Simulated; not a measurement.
## Nudged elastic band run: CH6AlO

input.yaml

```yaml
crystal:
  periodic: [false, false, false]
  atoms:
    - { symbol: Al, position_ang: [0.15614, -0.085104, -0.997679] }
    - { symbol: H, position_ang: [0.44773, -0.09119, 0.558816] }
    - { symbol: H, position_ang: [1.263937, 0.194995, -2.081637] }
    - { symbol: O, position_ang: [-1.415536, -0.395099, -1.55487] }
    - { symbol: H, position_ang: [-2.157536, -0.551547, -0.992089] }
    - { symbol: C, position_ang: [-0.13686, 0.019896, 4.627774] }
    - { symbol: H, position_ang: [-0.301324, -0.848188, 5.236139] }
    - { symbol: H, position_ang: [0.266225, -0.084895, 3.639292] }
    - { symbol: H, position_ang: [-0.364377, 0.994332, 5.014254] }
magnetization:
  spin_polarized: true
  initial_magnetization: 1
basis:
  gaussian: { orbitals: "6-31G*" }
hamiltonian:
  xc: hf
neb:
  order_check: false
  images: 5
  f_tol: 0.05
  max_iterations: 60
  final_atoms:
    - { symbol: Al, position_ang: [-0.15022101, -0.80340302, -0.79735211] }
    - { symbol: H, position_ang: [0.77463137, 0.40602728, 2.60726686] }
    - { symbol: H, position_ang: [1.06402445, 0.21886549, -0.63901157] }
    - { symbol: O, position_ang: [-1.66205803, -0.11282512, -1.16887006] }
    - { symbol: H, position_ang: [-2.4520337, -0.61874167, -1.28140556] }
    - { symbol: C, position_ang: [0.19132095, 0.09391351, 3.46647632] }
    - { symbol: H, position_ang: [-0.28369684, -0.85944003, 3.26178565] }
    - { symbol: H, position_ang: [0.8448576, -0.00879109, 4.32504196] }
    - { symbol: H, position_ang: [-0.56842579, 0.83759466, 3.6760685] }
  initial_path:
    images:
      - { positions_ang: [[0.15614, -0.085104, -0.997679], [0.44773, -0.09119, 0.558816], [1.263937, 0.194995, -2.081637], [-1.415536, -0.395099, -1.55487], [-2.157536, -0.551547, -0.992089], [-0.13686, 0.019896, 4.627774], [-0.301324, -0.848188, 5.236139], [0.266225, -0.084895, 3.639292], [-0.364377, 0.994332, 5.014254]] }
      - { positions_ang: [[0.09770213, -0.05407674, -0.66596825], [0.29905382, -0.05935947, 0.97498704], [1.28344908, 0.14215457, -1.65376363], [-1.46720083, -0.27037302, -1.32817106], [-2.12530593, -0.66037397, -0.88217417], [-0.08525225, 0.01374328, 4.15759348], [-0.37601484, -0.86242494, 4.68816349], [0.53353091, -0.06589151, 3.61805652], [-0.40156311, 0.96980179, 4.54127658]] }
      - { positions_ang: [[0.03926427, -0.02304948, -0.3342575], [0.15037765, -0.02752893, 1.39115809], [1.30296116, 0.08931415, -1.22589026], [-1.51886565, -0.14564703, -1.10147211], [-2.09307586, -0.76920095, -0.77225935], [-0.03364449, 0.00759056, 3.68741296], [-0.45070568, -0.87666189, 4.14018797], [0.80083682, -0.04688802, 3.59682103], [-0.43874921, 0.94527159, 4.06829916]] }
      - { positions_ang: [[-0.0191736, 0.00797779, -0.00254675], [0.00170147, 0.0043016, 1.80732913], [1.32247325, 0.03647372, -0.79801688], [-1.57053048, -0.02092105, -0.87477317], [-2.06084579, -0.87802792, -0.66234452], [0.01796326, 0.00143784, 3.21723245], [-0.52539651, -0.89089883, 3.59221246], [1.06814273, -0.02788453, 3.57558555], [-0.47593532, 0.92074138, 3.59532174]] }
      - { positions_ang: [[-0.06285607, -0.26248248, -0.26748187], [0.25934477, 0.13821016, 2.07397504], [1.23632365, 0.09727098, -0.74501511], [-1.60103967, -0.05155574, -0.97280546], [-2.19124176, -0.79159917, -0.8686982], [0.07574916, 0.03226306, 3.30031374], [-0.44482995, -0.88041257, 3.48207019], [0.99371435, -0.02152005, 3.82540435], [-0.50676548, 0.89302581, 3.62223733]] }
      - { positions_ang: [[-0.10653854, -0.53294275, -0.53241699], [0.51698807, 0.27211872, 2.34062095], [1.15017405, 0.15806823, -0.69201334], [-1.63154885, -0.08219043, -1.07083776], [-2.32163773, -0.70517042, -1.07505188], [0.13353505, 0.06308829, 3.38339503], [-0.3642634, -0.8699263, 3.37192792], [0.91928597, -0.01515557, 4.07522316], [-0.53759563, 0.86531023, 3.64915291]] }
      - { positions_ang: [[-0.15022101, -0.80340302, -0.79735211], [0.77463137, 0.40602728, 2.60726686], [1.06402445, 0.21886549, -0.63901157], [-1.66205803, -0.11282512, -1.16887006], [-2.4520337, -0.61874167, -1.28140556], [0.19132095, 0.09391351, 3.46647632], [-0.28369684, -0.85944003, 3.26178565], [0.8448576, -0.00879109, 4.32504196], [-0.56842579, 0.83759466, 3.6760685]] }
```

Run as:

```bash
$ dft run input.yaml --threads 1 --pin off --max-ram 2048MiB --backend cpu --events-out ev --progress --plain --runs-dir out
```

Output, in part (warnings, iteration lines, the closing report on the highest movable image, with atoms numbered from 0):

```
NEB end point (image 0): max|allowed force component| = 1.833e-2 eV/Å (the criterion of neb.relax_end_points is 1.000e-2)
NEB end point (image 6): max|allowed force component| = 1.926e-2 eV/Å (the criterion of neb.relax_end_points is 1.000e-2)
NEB iter   1: max|band force component| = 1.825e1 eV/Å  barrier→ = 2.3462 eV  barrier← = 3.1100 eV  Δτ_max = 0.2000 Å  (377 SCF iters)
NEB iter   2: max|band force component| = 1.496e0 eV/Å  barrier→ = 1.1836 eV  barrier← = 1.9474 eV  Δτ_max = 0.2000 Å  (245 SCF iters)
NEB iter   3: max|band force component| = 4.225e0 eV/Å  barrier→ = 1.2714 eV  barrier← = 2.0352 eV  Δτ_max = 0.0995 Å  (242 SCF iters)
NEB iter   4: max|band force component| = 2.735e0 eV/Å  barrier→ = 0.7678 eV  barrier← = 1.5317 eV  Δτ_max = 0.1006 Å  (234 SCF iters)
NEB iter   5: max|band force component| = 1.124e0 eV/Å  barrier→ = 0.4130 eV  barrier← = 1.1768 eV  Δτ_max = 0.0992 Å  (244 SCF iters)
NEB iter   6: max|band force component| = 2.110e0 eV/Å  barrier→ = 0.2942 eV  barrier← = 1.0581 eV  Δτ_max = 0.0502 Å  (229 SCF iters)
NEB iter   7: max|band force component| = 8.458e-1 eV/Å  barrier→ = 0.2194 eV  barrier← = 0.9832 eV  Δτ_max = 0.0950 Å  (239 SCF iters)
NEB iter   8: max|band force component| = 1.580e0 eV/Å  barrier→ = 0.2902 eV  barrier← = 1.0541 eV  Δτ_max = 0.0482 Å  (214 SCF iters)
NEB iter   9: max|band force component| = 6.930e-1 eV/Å  barrier→ = 0.2135 eV  barrier← = 0.9773 eV  Δτ_max = 0.0964 Å  (211 SCF iters)
NEB iter  10: max|band force component| = 2.276e-1 eV/Å  barrier→ = 0.1781 eV  barrier← = 0.9419 eV  CI = image 3  Δτ_max = 0.1931 Å  (233 SCF iters)
NEB iter  11: max|band force component| = 1.166e0 eV/Å  barrier→ = 0.2815 eV  barrier← = 1.0453 eV  CI = image 3  Δτ_max = 0.0964 Å  (248 SCF iters)
NEB iter  12: max|band force component| = 5.091e-1 eV/Å  barrier→ = 0.2629 eV  barrier← = 1.0267 eV  CI = image 3  Δτ_max = 0.1953 Å  (242 SCF iters)
NEB iter  13: max|band force component| = 2.650e0 eV/Å  barrier→ = 0.2966 eV  barrier← = 1.0604 eV  CI = image 3  Δτ_max = 0.1005 Å  (249 SCF iters)
NEB iter  14: max|band force component| = 5.477e-1 eV/Å  barrier→ = 0.3460 eV  barrier← = 1.1098 eV  CI = image 3  Δτ_max = 0.1919 Å  (235 SCF iters)
NEB iter  15: max|band force component| = 1.335e0 eV/Å  barrier→ = 0.4598 eV  barrier← = 1.2236 eV  CI = image 3  Δτ_max = 0.0959 Å  (224 SCF iters)
NEB iter  16: max|band force component| = 9.010e-1 eV/Å  barrier→ = 0.5452 eV  barrier← = 1.3090 eV  CI = image 3  Δτ_max = 0.1347 Å  (226 SCF iters)
NEB iter  17: max|band force component| = 1.024e0 eV/Å  barrier→ = 0.6840 eV  barrier← = 1.4478 eV  CI = image 3  Δτ_max = 0.1810 Å  (232 SCF iters)
NEB iter  18: max|band force component| = 7.613e-1 eV/Å  barrier→ = 0.8622 eV  barrier← = 1.6260 eV  CI = image 3  Δτ_max = 0.1917 Å  (226 SCF iters)
NEB iter  19: max|band force component| = 7.120e-1 eV/Å  barrier→ = 0.9749 eV  barrier← = 1.7388 eV  CI = image 3  Δτ_max = 0.0964 Å  (238 SCF iters)
NEB iter  20: max|band force component| = 4.518e-1 eV/Å  barrier→ = 0.9437 eV  barrier← = 1.7075 eV  CI = image 3  Δτ_max = 0.1182 Å  (241 SCF iters)
NEB iter  21: max|band force component| = 3.477e-1 eV/Å  barrier→ = 0.9004 eV  barrier← = 1.6643 eV  CI = image 3  Δτ_max = 0.1172 Å  (232 SCF iters)
NEB iter  22: max|band force component| = 4.349e-1 eV/Å  barrier→ = 0.8844 eV  barrier← = 1.6482 eV  CI = image 3  Δτ_max = 0.0589 Å  (218 SCF iters)
NEB iter  23: max|band force component| = 2.257e-1 eV/Å  barrier→ = 0.8760 eV  barrier← = 1.6398 eV  CI = image 3  Δτ_max = 0.1163 Å  (220 SCF iters)
NEB iter  24: max|band force component| = 2.126e-1 eV/Å  barrier→ = 0.8626 eV  barrier← = 1.6264 eV  CI = image 3  Δτ_max = 0.1156 Å  (214 SCF iters)
NEB iter  25: max|band force component| = 1.975e-1 eV/Å  barrier→ = 0.8527 eV  barrier← = 1.6165 eV  CI = image 3  Δτ_max = 0.1187 Å  (205 SCF iters)
NEB iter  26: max|band force component| = 2.035e-1 eV/Å  barrier→ = 0.8553 eV  barrier← = 1.6191 eV  CI = image 3  Δτ_max = 0.0593 Å  (238 SCF iters)
NEB iter  27: max|band force component| = 4.883e-1 eV/Å  barrier→ = 0.8491 eV  barrier← = 1.6129 eV  CI = image 3  Δτ_max = 0.0298 Å  (233 SCF iters)
NEB iter  28: max|band force component| = 1.432e-1 eV/Å  barrier→ = 0.8484 eV  barrier← = 1.6122 eV  CI = image 3  Δτ_max = 0.0594 Å  (218 SCF iters)
NEB iter  29: max|band force component| = 9.068e-2 eV/Å  barrier→ = 0.8476 eV  barrier← = 1.6114 eV  CI = image 3  Δτ_max = 0.0594 Å  (216 SCF iters)
NEB iter  30: max|band force component| = 8.436e-2 eV/Å  barrier→ = 0.8470 eV  barrier← = 1.6108 eV  CI = image 3  Δτ_max = 0.0297 Å  (211 SCF iters)
NEB iter  31: max|band force component| = 4.813e-2 eV/Å  barrier→ = 0.8466 eV  barrier← = 1.6104 eV  CI = image 3  Δτ_max = 0.0000 Å  (473 SCF iters)
Total energy: -9743.58885102 eV, -358.0702858333 hartree
Atom 0 at     0.032214    -0.069512    -0.016873 Å, force     0.004748     0.000308    -0.016242 eV/Å
Atom 1 at    -0.017589    -0.049309     1.771666 Å, force     0.002117     0.000622    -0.007752 eV/Å
Atom 2 at     1.358833     0.149163    -0.861669 Å, force    -0.001179    -0.000750    -0.002133 eV/Å
Atom 3 at    -1.381603    -0.332183    -0.932329 Å, force     0.021621     0.006140     0.043270 eV/Å
Atom 4 at    -2.227467    -0.471518    -0.535899 Å, force    -0.026225    -0.006184    -0.026104 eV/Å
Atom 5 at    -0.003222    -0.022061     3.317263 Å, force    -0.008449     0.011009     0.006390 eV/Å
Atom 6 at    -0.498468    -0.940243     3.590653 Å, force     0.004429    -0.001094     0.001857 eV/Å
Atom 7 at     1.047172     0.014144     3.557977 Å, force     0.003324    -0.006268     0.001984 eV/Å
Atom 8 at    -0.551470     0.874717     3.559211 Å, force    -0.000386    -0.003783    -0.001270 eV/Å
Dipole moment:    -0.148462    -0.018266     0.422473 e Å
```

The run converged. Neighbouring images differ by up to 1.6 eV, so the band resolves the path poorly. A vibrational analysis at the climbing image gives one clearly imaginary mode, 1897i cm⁻¹: a first-order saddle point.

Final band (atoms are numbered from 1 in the order of the input):

```
image  path coordinate (Å)  energy (kcal/mol)  Al1–H2 (Å)  H2–C6 (Å)
    0                 0.00                0.0        1.58       4.11
    1                 1.39                0.3        1.58       3.54
    2                 2.79                1.2        1.58       2.90
    3                 4.18               19.5        1.79       1.55
    4                 5.57              -17.7        3.22       1.08
    5                 6.96              -17.6        3.86       1.08
    6                 8.35              -17.6        3.73       1.08
```

Run time: 2.3 min on 1 thread of Arm Neoverse V1, on a shared host, peak memory 0.1 GiB.
